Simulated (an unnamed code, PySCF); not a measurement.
# What different calculations give for CCl4 (SMILES ClC(Cl)(Cl)Cl)

**Molecular properties.** Dipole moment: 0.00 D (B3LYP/def2-TZVP, PySCF) [1]. Dipole moment: 0.00 D (PBE/def2-TZVP, PySCF) [2]. Dipole moment: 0.00 D (r2SCAN/def2-TZVP, PySCF) [2]. Highest occupied level: -8.77 eV (B3LYP/def2-TZVP, PySCF) [1]. Highest occupied level: -7.64 eV (PBE/def2-TZVP, PySCF) [2]. Highest occupied level: -8.02 eV (r2SCAN/def2-TZVP, PySCF) [2]. Mean static polarisability: 59.9 bohr³ (B3LYP/def2-TZVP, PySCF) [1]. Mean static polarisability: 62.4 bohr³ (PBE/def2-TZVP, PySCF) [2]. Mean static polarisability: 61.1 bohr³ (r2SCAN/def2-TZVP, PySCF) [2]. Orbital gap: 7.04 eV (B3LYP/def2-TZVP, PySCF) [1]. Orbital gap: 4.85 eV (PBE/def2-TZVP, PySCF) [2]. Orbital gap: 5.27 eV (r2SCAN/def2-TZVP, PySCF) [2]. Atomisation energy: 315.5 kcal/mol (CCSD(T)/CBS(cc-pV(T+d)Z,cc-pV(Q+d)Z) + [CCSDT(Q) - CCSD(T)]/cc-pV(D+d)Z + core + X2C, the unnamed code) [3]. Atomisation energy De: 314.6 kcal/mol (RI-MP2/CBS(aug-cc-pV(T+d)Z,aug-cc-pV(Q+d)Z)+[CCSD(T)-MP2]/aug-cc-pV(T+d)Z, the unnamed code) [4]. Dipole moment: 0.0 D (measured (NIST CCCBDB, as tabulated in the package chemicals)) [5].

[1] gas phase, geometry ωB97X-D3(BJ)/def2-SVP. [2] gas phase, geometry B3LYP-D3(BJ)/def2-SVP. [3] electronic, to ground-state atoms. No spin-orbit coupling. [4] geometry B3LYP-D3(BJ)/def2-TZVP (unnamed code). Frozen core, no spin-orbit coupling. [5] gas phase.

Levels differ between rows, so values are not all on one footing.
